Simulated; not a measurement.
# HN2 (charge +1): harmonic frequencies at the relaxed geometry, by script

Aim: harmonic frequencies at the relaxed geometry, for HN2 (charge +1), run from a script. SMILES: N#[NH+].

Computed with the Python package of the program. Level of theory: r2SCAN+D3(BJ)/6-31G*.

### 1 The structure

Bond lengths: N1–N2 1.087 Å, N2–H3 1.019 Å. Angles: N1–N2–H3 180.0°.

The script holds or builds the structure itself.

### 2 The script

freq.py reads:

```python
import dft as az
from ase import Atoms
from ase.thermochemistry import IdealGasThermo
import numpy as np

geometry_ang = [
    ("N", (1.059, 0.106, 0.0)),
    ("N", (-0.0226, -0.0023, 0.0)),
    ("H", (-1.0364, -0.1037, 0.0)),
]
molecule = az.Crystal.molecule()
for symbol, xyz in geometry_ang:
    molecule = molecule.atom(symbol, xyz)

calculation = (
    molecule.calculation()
    .basis(gaussian="6-31G*")
    .functional("r2scan", dispersion="d3bj")
    .charge(1)
)
symbols = [site.symbol for site in molecule.cartesian_sites]
start = np.array([site.position_ang for site in molecule.cartesian_sites], dtype=float)
def progress(event):
    if event["event"] == "relax_step":
        row = event["data"]
        print(f"step {row['step']:3d}  E = {row['lagrangian_ev']:.6f} eV  largest force component {row['allowed_force_max_ev_ang']:.4f} eV/A")


data = calculation.relax(force_tolerance=0.003).session().plan().execute(on_event=progress).report
end = np.array(data["positions_ang"])

print("final positions (A) and the move of each atom")
for symbol, xyz, old in zip(symbols, end, start):
    print(f"{symbol:2s} {xyz[0]:10.5f} {xyz[1]:10.5f} {xyz[2]:10.5f}   {np.linalg.norm(xyz - old):7.4f}")

minimum = az.Crystal.molecule()
for symbol, place in zip(symbols, end):
    minimum = minimum.atom(symbol, place.tolist())
vibrating = (
    minimum.calculation()
    .basis(gaussian="6-31G*")
    .functional("r2scan", dispersion="d3bj")
    .charge(1)
    .phonons(temperatures=(200, 600, 100))
)
vib = vibrating.run(threads=1).report["vibrations"]
sums = vib["harmonic_sums"]
modes = [m["omega_inv_cm"] for m in sums["modes_at_gamma"] if m["rigid_motion"] == "no"]
for number, w in enumerate(modes, start=1):
    print(f"mode {number:2d} {w:9.1f} 1/cm {w / 8065.544 * 1000:8.2f} meV")
print("imaginary modes:", sum(w < 0 for w in modes), " zero-point energy:", round(sums["zero_point_energy_ev"], 4), "eV")
gas = IdealGasThermo(vib_energies=[w / 8065.544 for w in modes if w > 0], geometry="linear" if len(modes) == 3 * len(symbols) - 5 else "nonlinear",
                     atoms=Atoms(symbols, positions=end), symmetrynumber=1, spin=0.0)
print(f"H(298 K) - E = {gas.get_enthalpy(298.15, verbose=False):.4f} eV")
print(f"S(298 K, 1 bar) = {96485.33 * gas.get_entropy(298.15, 1e5, verbose=False):.1f} J/(mol K) with symmetry number 1")
```

### 3 What the engine is handed

The package turns the script's settings into the engine's input (first run):

```yaml
crystal:
  periodic: [false, false, false]
  atoms:
    - { symbol: "N", position_ang: [1.059, 0.106, 0.0] }
    - { symbol: "N", position_ang: [-0.0226, -0.0023, 0.0] }
    - { symbol: H, position_ang: [-1.0364, -0.1037, 0.0] }
basis:
  gaussian:
    orbitals: "6-31G*"
hamiltonian:
  xc: r2scan
  dispersion: d3bj
total_charge: 1.0
relax:
  f_tol: 0.003
```

### 4 Launch

Started as:

```bash
python freq.py
```

The log of the run:

```text
DeckWarning: the engine holds no damping parameters fitted to this dispersion correction and functional, so the run takes those fitted to r2scan beside the three-body term, which d3bj leaves out (hamiltonian.dispersion, under Limitations)
step   1  E = -2983.860835 eV  largest force component 2.3618 eV/A
step   2  E = -2983.885530 eV  largest force component 0.7581 eV/A
step   3  E = -2983.887251 eV  largest force component 0.0189 eV/A
step   4  E = -2983.887252 eV  largest force component 0.0002 eV/A
final positions (A) and the move of each atom
N     1.07597    0.10769    0.00000    0.0171
N    -0.02009   -0.00204   -0.00000    0.0025
H    -1.05588   -0.10565    0.00000    0.0196
mode  1     686.4 1/cm    85.11 meV
mode  2     686.4 1/cm    85.11 meV
mode  3    2371.1 1/cm   293.98 meV
mode  4    3406.9 1/cm   422.40 meV
imaginary modes: 0  zero-point energy: 0.4433 eV
H(298 K) - E = 0.5397 eV
S(298 K, 1 bar) = 202.6 J/(mol K) with symmetry number 1
```

(Warnings from the package without file and line.)

Run time: 11 s. Hardware: 1 thread of Arm Neoverse V2, shared host; peak memory 0.21 GiB.

### 5 Inputs of later runs

The engine's inputs for the other runs:

Run 2, against run 1:

```diff
@@ -4,3 +4,3 @@
-    - { symbol: "N", position_ang: [1.059, 0.106, 0.0] }
-    - { symbol: "N", position_ang: [-0.0226, -0.0023, 0.0] }
-    - { symbol: H, position_ang: [-1.0364, -0.1037, 0.0] }
+    - { symbol: "N", position_ang: [1.0759686213564916, 0.10769375621550856, 2.552872966422328e-12] }
+    - { symbol: "N", position_ang: [-0.020092884546547223, -0.002040131124445973, -5.497893602766296e-12] }
+    - { symbol: H, position_ang: [-1.0558757368099445, -0.10565362509106256, 2.9450206363439677e-12] }
@@ -14,2 +14,5 @@
-relax:
-  f_tol: 0.003
+phonons:
+  temperatures:
+    t_min: 200.0
+    t_max: 600.0
+    t_step: 100.0
```

### 6 Run by run

One row for each of the 2 runs:

```
run  kind of run  energy from run 1 (eV)  SCF cycles in all  CPU time (s)
  1   relaxation                  0.0000                 54             3
  2      phonons                  0.0000                154           7.3
```

### 7 Path of the relaxation of run 1

The steps of the relaxation:

| step | energy from step 1 (eV) | largest force component (eV/Å) |
| --- | --- | --- |
| 1 | 0.0000 | 2.3618 |
| 2 | -0.0247 | 0.7581 |
| 3 | -0.0264 | 0.0189 |
| 4 | -0.0264 | 0.0002 |

Step 1 is the start.

Before: Bond lengths: N1–N2 1.087 Å, N2–H3 1.019 Å. Angles: N1–N2–H3 180.0°.

After: Bond lengths: N1–N2 1.102 Å, N2–H3 1.041 Å. Angles: N1–N2–H3 180.0°.

### 8 Harmonic frequencies

Frequencies (cm⁻¹; negative: imaginary): 686, 686, 2371, 3407.

### 9 What came out

```
                             quantity        value
                        runs compared            2
     moves of the relaxation of run 1            3
               energy gained in run 1     0.026 eV
last largest force component of run 1  0.0002 eV/Å
                    highest frequency    3407 cm⁻¹
                      imaginary modes            0
                    zero-point energy     0.443 eV
```

**Reading.** Run 1: After 3 moves the largest shift is 0.020 Å, of atom 3 (H). All frequencies are real, so the geometry is a minimum. The values are harmonic; measured fundamentals also hold anharmonic shifts, mostly downward for stretches. Reading the output:
- The frequencies are harmonic and unscaled, in a modest basis.
- The entropy takes a symmetry number of 1; a symmetric molecule's is lower by R ln(sigma).
- A dispersion term here runs with damping parameters fitted for another variant or functional.
